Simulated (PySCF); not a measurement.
**The first ionisation energy along the halogens**

All values are computed (PySCF 2.14, energy differences of UHF-based or UKS calculations, no spin-orbit coupling). Values in eV. The last column holds reference values (NIST; (s) semi-empirical, (t) theoretical, else measured). Unmarked ones compare directly (S terms, centres of terms, or small fine structure); those marked * lie between the lowest fine-structure levels and include a spin-orbit shift.

```
                                                          element                                   configurations  MP2 (valence and next inner shell)  SCS-MP2 (valence)  CCSD (valence)     PBE    PBE0  r2SCAN  reference
                                F (def2-QZVPPD, non-relativistic)                      [He] 2s2 2p5 → [He] 2s2 2p4                              17.373             17.362          17.251  17.649  17.440  17.532     17.427
                               Cl (def2-QZVPPD, non-relativistic)                      [Ne] 3s2 3p5 → [Ne] 3s2 3p4                              12.857             12.862          12.819  12.968  12.953  13.002     12.974
                               Br (def2-QZVPPD, non-relativistic)            [Ar] 3d10 4s2 4p5 → [Ar] 3d10 4s2 4p4                              11.767             11.701          11.699  11.821  11.828  11.888     11.844
 I (def2-QZVPPD with the def2 core potential (28 electrons), ECP)            [Kr] 4d10 5s2 5p5 → [Kr] 4d10 5s2 5p4                              10.503             10.402          10.417  10.510  10.534  10.543     10.519
At (def2-QZVPPD with the def2 core potential (60 electrons), ECP)  [Xe] 4f14 5d10 6s2 6p5 → [Xe] 4f14 5d10 6s2 6p4                               9.942              9.791           9.815   9.947   9.958   9.923    9.318 *
```

**Question.** Which of these methods has the smallest mean absolute error against the measured values here?

**Answer.** PBE0, with 0.016 eV.

```csv
method,elements,mean error (eV),mean absolute error (eV),largest error (eV)
MP2 (valence and next inner shell),4,-0.066,0.066,-0.117
SCS-MP2 (valence),4,-0.109,0.109,-0.143
CCSD (valence),4,-0.144,0.144,-0.176
PBE,4,0.046,0.065,0.222
PBE0,4,-0.002,0.016,-0.021
r2SCAN,4,0.050,0.050,0.105
```

For At a determinant mixes LS terms or the coupling is close to jj, so these rows are model values.

Errors include the incompleteness of the basis and the frozen core.

"Valence" correlates the outer s and p shells and, in groups 3 to 12 and the f block, the outer d or f shell, open or full, or the next shell where the ion has no valence electron left; the wider scheme adds the next inner shell.
